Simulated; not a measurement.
The input, for the program:

```yaml
crystal:
  periodic: [false, false, false]
  atoms:
    - {symbol: B, position_ang: [-0.008879, -1.312613, 1.090701]}
    - {symbol: S, position_ang: [0.047746, 0.340081, 1.503234]}
    - {symbol: Ga, position_ang: [-0.040514, 0.049769, -0.838205]}
    - {symbol: H, position_ang: [1.378800, -0.182609, -1.538412]}
basis:
  gaussian: {orbitals: STO-3G}
magnetization: {spin_polarized: false, initial_magnetization: 1}
correlation: {method: fic_mrcisd_q, electrons: outside_noble_gas, active_space: {window: {electrons: 19, orbitals: 14}}}
```

```sh
$ dft run in.yaml --threads 1 --pin off --events-out ev --progress --plain --max-ram 2393MiB
```

**Question.** What does the program do with this input?

**Answer.** Out of memory. The settings were drawn as a stress test.
```
352 factors; integrals over basis functions are off by at most 1.6e-4 eV
mean field evaluation 1: about -63097.8679 eV, gradient 1.6e1 eV
mean field evaluation 2: about -63097.8886 eV, gradient 1.6e1 eV
mean field evaluation 4: about -63100.4303 eV, gradient 5.8e0 eV
mean field evaluation 8: about -63099.7080 eV, gradient 1.4e1 eV
mean field evaluation 16: about -63103.0565 eV, gradient 3.0e-2 eV
mean field evaluation 32: about -63103.0559 eV, gradient 8.8e-2 eV
mean field evaluation 64: about -63095.9278 eV, gradient 1.6e1 eV
mean field evaluation 96: about -63100.8087 eV, gradient 6.5e0 eV
mean field -63103.06279108 eV, -2318.9947847800 hartree, gradient 1.9e-6 eV, S^2 0.750000; 10 other end points of the search recorded, 0 dependent functions left out
reference -63103.06279108 eV, -2318.9947847800 hartree; 27, 26 occupied and 6, 7 virtual orbitals, 352 factors
Error: with the contracted functions of a state the run needs 6.09 GiB of memory, and 2.33 GiB are given
refused for memory
```

Run time: the run behind this (4 atoms in its input) lasted 2 s of wall time on one thread of AMD EPYC 7B13. The host was shared, and the program was a development build.
